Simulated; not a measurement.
Species: CH4BS2, net charge 0, doublet state. It need not be the lowest isomer of its formula. 
Structure (B3LYP-D3(BJ)/def2-TZVP minimum search):
```
B
C 1 1.5807
H 2 1.0896 1 113.98
H 2 1.0934 3 108.14 1 -122.01
H 2 1.0934 3 108.14 4 -115.99
S 1 1.7713 2 119.28 3 0.00
S 1 1.8155 2 121.79 3 180.00
H 7 1.3445 1 96.56 2 0.00
```
Charge 0, spin multiplicity 2.


Property: enthalpy of formation at 298 K (from the atomisation energy, B3LYP-D3(BJ)/def2-TZVP harmonic zero-point and thermal terms from the program, and the atoms' enthalpies of formation in the G2/97 table, which holds older values for B and Si; no spin-orbit terms, and no core term in the frozen-core levels), in kcal/mol. Cores are frozen in the correlated levels unless marked. UHF or UKS for open shells. No spin-orbit coupling. Non-relativistic. The coupled-cluster limit lacks core correlation, which all-electron functionals hold. Basis-set limits of correlation are two-point, X^-3; Hartree-Fock from the larger set.

```tsv
level	program	enthalpy of formation at 298 K (kcal/mol)
HF/aug-cc-pV(D+d)Z	unnamed code	170.8
HF/cc-pV(D+d)Z	unnamed code	171.1
```

Predict the CCSD(T)/CBS(aug-cc-pV(T+d)Z,aug-cc-pV(Q+d)Z) result.

-0.6 kcal/mol, so HF/cc-pV(D+d)Z differs from it by 171.7 kcal/mol.
